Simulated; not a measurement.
Input (B3LYP-D3(BJ)/def2-TZVP):

Input:
```yaml
crystal:
  periodic: [false, false, false]
  atoms:
    - {symbol: B, position_ang: [0.01582834, 0.52898861, -0.02416173]}
    - {symbol: Cl, position_ang: [1.50661519, -0.27747077, 0.02560056]}
    - {symbol: Cl, position_ang: [-1.46209065, -0.30072427, 0.01703480]}
basis:
  gaussian:
    orbitals: def2-TZVP
hamiltonian:
  xc: b3lyp
  dispersion: d3bj
magnetization: {spin_polarized: true, initial_magnetization: 1}
relax: {f_tol: 0.002, max_steps: 150}
```

Output:

```
Functional definition: B3LYP
integrals: 0.03 GiB planned
695 factors; their error is unknown
mean field: 0.42 GiB planned
mean field evaluation 1: about -25722.5592 eV, gradient 1.1e1 eV
mean field evaluation 2: about -25722.4534 eV, gradient 1.3e1 eV
mean field evaluation 4: about -25723.3092 eV, gradient 7.1e-1 eV
mean field evaluation 8: about -25723.3727 eV, gradient 8.0e-2 eV
mean field evaluation 16: about -25723.3727 eV, gradient 3.1e-5 eV
mean field -25723.37273186 eV, -945.3165119674 hartree, gradient 3.1e-5 eV, S^2 0.752520; 0 other end points of the search recorded, 0 dependent functions left out
the calculation of the forces begins
reference -25723.37294373 eV, -945.3165197536 hartree; 20, 19 occupied and 85, 86 virtual orbitals, 695 factors
relax step   1: F+E_penalty+E_count = -25723.50567627 eV  Δ(F+E_penalty+E_count) = +0.000e0 eV  max|allowed force component| = 9.896e-1 eV/Å  Δτ_max = 0.0000 Å  (31 SCF iters, accepted)
these checks for a lower state are left out or cut short: starts, cluster_reference, orbital_swaps, neighbouring_geometries, increment
integrals: 0.03 GiB planned
695 factors; their error is unknown
mean field: 0.42 GiB planned
mean field -25723.40995409 eV, -945.3178798592 hartree, gradient 1.6e-5 eV, S^2 0.752550; 0 other end points of the search recorded, 0 dependent functions left out
the calculation of the forces begins
reference -25723.41016648 eV, -945.3178876646 hartree; 20, 19 occupied and 85, 86 virtual orbitals, 695 factors
relax step   2: F+E_penalty+E_count = -25723.54153621 eV  Δ(F+E_penalty+E_count) = -3.586e-2 eV  max|allowed force component| = 4.207e-1 eV/Å  Δτ_max = 0.0352 Å  (32 SCF iters, accepted)
these checks for a lower state are left out or cut short: starts, cluster_reference, orbital_swaps, neighbouring_geometries, increment
integrals: 0.03 GiB planned
695 factors; their error is unknown
mean field: 0.42 GiB planned
mean field evaluation 32: about -25723.4181 eV, gradient 1.3e-5 eV
mean field -25723.41809073 eV, -945.3181788752 hartree, gradient 1.3e-5 eV, S^2 0.752580; 0 other end points of the search recorded, 0 dependent functions left out
the calculation of the forces begins
reference -25723.41830352 eV, -945.3181866951 hartree; 20, 19 occupied and 85, 86 virtual orbitals, 695 factors
relax step   3: F+E_penalty+E_count = -25723.54885624 eV  Δ(F+E_penalty+E_count) = -7.320e-3 eV  max|allowed force component| = 8.549e-2 eV/Å  Δτ_max = 0.0191 Å  (33 SCF iters, accepted)
these checks for a lower state are left out or cut short: starts, cluster_reference, orbital_swaps, neighbouring_geometries, increment
integrals: 0.03 GiB planned
695 factors; their error is unknown
mean field: 0.42 GiB planned
mean field -25723.41836134 eV, -945.3181888199 hartree, gradient 1.2e-5 eV, S^2 0.752589; 0 other end points of the search recorded, 0 dependent functions left out
the calculation of the forces begins
reference -25723.41857417 eV, -945.3181966414 hartree; 20, 19 occupied and 85, 86 virtual orbitals, 695 factors
relax step   4: F+E_penalty+E_count = -25723.54913452 eV  Δ(F+E_penalty+E_count) = -2.783e-4 eV  max|allowed force component| = 2.264e-3 eV/Å  Δτ_max = 0.0046 Å  (33 SCF iters, accepted)
these checks for a lower state are left out or cut short: starts, cluster_reference, orbital_swaps, neighbouring_geometries, increment
integrals: 0.03 GiB planned
695 factors; their error is unknown
mean field: 0.42 GiB planned
mean field -25723.41836463 eV, -945.3181889411 hartree, gradient 1.2e-5 eV, S^2 0.752589; 0 other end points of the search recorded, 0 dependent functions left out
the calculation of the forces begins
reference -25723.41857747 eV, -945.3181967626 hartree; 20, 19 occupied and 85, 86 virtual orbitals, 695 factors
relax step   5: F+E_penalty+E_count = -25723.54913478 eV  Δ(F+E_penalty+E_count) = -2.572e-7 eV  max|allowed force component| = 2.582e-5 eV/Å  Δτ_max = 0.0002 Å  (23 SCF iters, accepted)
integrals: 0.03 GiB planned
695 factors; their error is unknown
mean field: 0.42 GiB planned
mean field evaluation 64: about -25723.4184 eV, gradient 1.1e-5 eV
mean field -25723.41836463 eV, -945.3181889411 hartree, gradient 1.2e-5 eV, S^2 0.752589; 1 other end points of the search recorded, 0 dependent functions left out
the calculation of the forces begins
reference -25723.41857747 eV, -945.3181967626 hartree; 20, 19 occupied and 85, 86 virtual orbitals, 695 factors
Total energy: -25723.54934761 eV, -945.3230024768 hartree
Atom 0 at     0.016083     0.508403    -0.023017 Å, force     0.000003     0.000026    -0.000001 eV/Å
Atom 1 at     1.558984    -0.266743     0.025178 Å, force    -0.000010    -0.000012     0.000001 eV/Å
Atom 2 at    -1.514714    -0.290867     0.016312 Å, force     0.000007    -0.000014     0.000001 eV/Å
Dipole moment:     0.000483    -0.062862     0.003495 e Å
```
